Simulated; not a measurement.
## Volume per atom (Å³) in related cells

A. GeO2 (quartz type, P3₁21)
B. GeO2 (rutile, P4₂/mnm)

Computed with an electronic-structure code (plane waves, PAW), the program's default PAW set. Each column's cells are at rest at that level. The structures are the rest points that the relaxations reached, not proven lowest.

```csv
cell,PBE,r2SCAN (own geometry)
A,14.38,13.58
B,9.75,9.30
```

With PBE the value of A exceeds that of B by 4.63 Å³. With r2SCAN (own geometry) the value of A exceeds that of B by 4.28 Å³.

The program is an electronic-structure code.
